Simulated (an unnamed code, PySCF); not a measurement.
Atom: selenium atom, Se, net charge 0, triplet state.

Property: ionisation energy (to the quartet state of charge +1; each state is the SCF solution reached for its spin), in eV. Correlated levels leave the core frozen unless marked. UHF or UKS for open shells. Spin-orbit coupling is left out. The frozen core is the preceding noble-gas configuration, with the filled d and f shells of earlier blocks. Non-relativistic. CBS(X,Y): correlation extrapolated as X^-3; Hartree-Fock from the larger set. [CCSD(T)-MP2]/basis is that difference in the basis named.

```tsv
level	program	ionisation energy (eV)
HF/def2-QZVPPD	unnamed code	8.59
PBE0/def2-TZVPD	unnamed code	9.66
BHLYP/def2-TZVPD	unnamed code	9.67
wB97X-V/def2-TZVPD	unnamed code	9.81
B2PLYP/def2-TZVPD	unnamed code	9.60
MP2/aug-cc-pVDZ	unnamed code	9.06
MP2/aug-cc-pVTZ	unnamed code	9.28
MP2/def2-QZVPPD	unnamed code	9.36
MP2/CBS(aug-cc-pVTZ,aug-cc-pVQZ)	unnamed code	9.45
RI-MP2/aug-cc-pVTZ	unnamed code	9.28
RI-MP2/aug-cc-pVQZ	unnamed code	9.38
RI-MP2/def2-QZVPPD	unnamed code	9.36
SCS-MP2/aug-cc-pVTZ	unnamed code	9.34
CCSD/def2-SVPD	unnamed code	9.11
CCSD/def2-TZVPPD	unnamed code	9.36
CCSD(T)/aug-cc-pVDZ	unnamed code	9.12
CCSD(T)/def2-TZVPPD	unnamed code	9.39
CCSD(T)/def2-QZVPPD	unnamed code	9.52
RI-MP2/CBS(aug-cc-pVTZ,aug-cc-pVQZ)+[CCSD(T)-MP2]/aug-cc-pVDZ	unnamed code	9.51
RI-MP2/CBS(aug-cc-pVTZ,aug-cc-pVQZ)+[CCSD(T)-MP2]/aug-cc-pVQZ	unnamed code	9.61
CCSD(T)/CBS(aug-cc-pVTZ,aug-cc-pVQZ)	unnamed code	9.62
```

For comparison, minus the highest occupied orbital energy (PySCF): 6.94 eV at PW6B95/def2-TZVPD, 7.99 eV at M06-2X/def2-TZVPD, 6.31 eV at TPSSh/def2-TZVPD.

The unnamed code is a first-principles code.
